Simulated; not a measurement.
# CH5FSi (SMILES C[SiH2]F) at RPA@PBE/6-311+G(d,p)

What is the vertical electron affinity of CH5FSi at RPA@PBE/6-311+G**? 

The calculation is run with an electronic-structure code.

74 further runs of the same task are left out: 1 that didn't finish, 73 set aside as unsound or not needed.

## Step 1: The structure to begin with

The species is CH5FSi (8 atoms), meant as a singlet with charge 0. SMILES: `C[SiH2]F`. Geometry: relaxed at PBE0-D4/def2-TZVP.

Bond lengths: C1–Si2 1.853 Å, Si2–F3 1.604 Å, C1–H4 1.092 Å, C1–H5 1.094 Å, C1–H6 1.092 Å, Si2–H7 1.485 Å, Si2–H8 1.485 Å. Some angles: C1–Si2–F3 109.4°, C1–Si2–H7 111.5°, C1–Si2–H8 111.5°, F3–Si2–H7 107.3°, F3–Si2–H8 107.3°, Si2–C1–H4 111.0°, Si2–C1–H5 110.1°, Si2–C1–H6 111.1°, H7–Si2–H8 109.7°, H4–C1–H5 108.1°.

## Step 2: The energy at RPA@PBE/6-311+G(d,p)

Contents of run.yaml:

```yaml
crystal:
  periodic: [false, false, false]
  atoms:
    - symbol: C
      position_ang: [-0.521400, 0.700300, -0.437000]
    - symbol: Si
      position_ang: [0.448400, -0.642000, 0.395200]
    - symbol: F
      position_ang: [1.946500, -0.649600, -0.178800]
    - symbol: H
      position_ang: [-0.562400, 0.542500, -1.517100]
    - symbol: H
      position_ang: [-1.546700, 0.713200, -0.056500]
    - symbol: H
      position_ang: [-0.077200, 1.680300, -0.248400]
    - symbol: H
      position_ang: [0.538700, -0.420800, 1.860700]
    - symbol: H
      position_ang: [-0.133700, -1.981200, 0.126000]
basis:
  gaussian: {orbitals: 6-311+G_st__st_-spherical.json}
hamiltonian: {xc: {name: PBE}}
correlation: {method: rpa, frozen_orbitals: {C: 1, F: 1, H: 0, Si: 5}}
accuracy: high
```

The basis set 6-311+G** is read from a file made from the Basis Set Exchange's data (not shown).

Started as:

```bash
dft run run.yaml --threads 1 --pin off --max-ram 3480MiB --events-out events.jsonl --progress --plain --runs-dir runs
```

The log of the run:

```text
Warning: RAYON_NUM_THREADS=1 ignored (pool sized by the plan → 1); use --threads N
Functional definition: PBE
  name "PBE"
  parameter kappa = 0.804
  parameter beta = 0.06672455060314922
  exchange = pbe_x(kappa = kappa, mu = beta*pi^2/3)
  correlation = pbe_c(beta = beta)
1999 factors; integrals over basis functions are off by at most 5.8e-9 eV
mean field evaluation 1: about -11697.7866 eV, gradient 6.9e1 eV
mean field evaluation 2: about -11697.7842 eV, gradient 6.9e1 eV
mean field evaluation 4: about -11707.2750 eV, gradient 1.6e1 eV
mean field evaluation 8: about -11707.6937 eV, gradient 1.6e-1 eV
mean field evaluation 16: about -11707.6938 eV, gradient 1.2e-6 eV
mean field -11707.69377528 eV, -430.2498104818 hartree, gradient 4.4e-8 eV, S^2 0.000000; 0 other end points of the search recorded, 0 dependent functions left out
7 core orbitals not correlated: weight in the atoms' cores, before any rotation towards them, 1.000 or more for the frozen orbitals, at most 0.000 for the correlated occupied ones
reference -11679.83793824 eV, -429.2261273518 hartree; 10, 10 occupied and 87, 87 virtual orbitals, 1999 factors
Total energy: -11700.89736808 eV, -430.0000471237 hartree
```

It took 6.6 s on 1 thread of Intel Xeon 6975P-C (Granite Rapids), shared host; peak memory 0.46 GiB.

## Step 3: The doublet anion, same level

Contents of in.yaml:

```yaml
crystal:
  periodic: [false, false, false]
  atoms:
    - {symbol: C, position_ang: [-0.521400, 0.700300, -0.437000]}
    - {symbol: Si, position_ang: [0.448400, -0.642000, 0.395200]}
    - {symbol: F, position_ang: [1.946500, -0.649600, -0.178800]}
    - {symbol: H, position_ang: [-0.562400, 0.542500, -1.517100]}
    - {symbol: H, position_ang: [-1.546700, 0.713200, -0.056500]}
    - {symbol: H, position_ang: [-0.077200, 1.680300, -0.248400]}
    - {symbol: H, position_ang: [0.538700, -0.420800, 1.860700]}
    - {symbol: H, position_ang: [-0.133700, -1.981200, 0.126000]}
basis:
  gaussian:
    orbitals: 6-311+G_st__st_-spherical.json
total_charge: -1
accuracy: high
correlation:
  method: rpa
  frozen_orbitals: {C: 1, F: 1, H: 0, Si: 5}
hamiltonian:
  xc: {name: PBE}
magnetization:
  spin_polarized: true
  initial_magnetization: 1
```

The basis set 6-311+G** is read from a file made from the Basis Set Exchange's data (not shown).

Started as:

```bash
dft run in.yaml --threads 1 --pin off --max-ram 3480MiB --events-out events.jsonl --progress --plain --runs-dir runs
```

The log of the run:

```text
Warning: RAYON_NUM_THREADS=1 ignored (pool sized by the plan → 1); use --threads N
[... 6 set-up lines as earlier in the session ...]
1999 factors; integrals over basis functions are off by at most 5.8e-9 eV
mean field evaluation 1: about -11699.2151 eV, gradient 4.0e1 eV
mean field evaluation 2: about -11699.2129 eV, gradient 4.0e1 eV
mean field evaluation 4: about -11706.5302 eV, gradient 6.0e0 eV
mean field evaluation 8: about -11706.7726 eV, gradient 2.2e-1 eV
mean field evaluation 16: about -11706.7747 eV, gradient 5.0e-3 eV
mean field evaluation 32: about -11706.7747 eV, gradient 2.1e-7 eV
mean field evaluation 64: about -11706.7170 eV, gradient 1.1e0 eV
mean field evaluation 96: about -11698.3374 eV, gradient 3.9e1 eV
mean field -11706.77472612 eV, -430.2160360480 hartree, gradient 1.8e-8 eV, S^2 0.750131; 11 other end points of the search recorded, 0 dependent functions left out
7 core orbitals not correlated: weight in the atoms' cores, before any rotation towards them, 1.000 or more for the frozen orbitals, at most 0.000 for the correlated occupied ones
reference -11678.28461947 eV, -429.1690439399 hartree; 11, 10 occupied and 86, 87 virtual orbitals, 1999 factors
Total energy: -11699.96209967 eV, -429.9656766436 hartree
```

Wall time 27 s (1 thread of Intel Xeon 6975P-C (Granite Rapids), shared host); peak memory 0.57 GiB.

## Step 4: Summary of results

At RPA@PBE/6-311+G**, 7 core orbitals frozen:

```
                                         quantity          value
                     singlet CH5FSi: total energy  -430.00005 Eh
 singlet CH5FSi: RPA correlation energy (valence)     -773.9 mEh
                      doublet anion: total energy  -429.96568 Eh
  doublet anion: RPA correlation energy (valence)     -796.6 mEh
 doublet anion: ⟨S²⟩ of the reference determinant          0.750
vertical electron affinity (to the doublet anion)      -0.935 eV
```

The anion lies 0.94 eV (90.2 kJ/mol) above the neutral: the electron isn't bound at this level, and such a value depends on the basis.
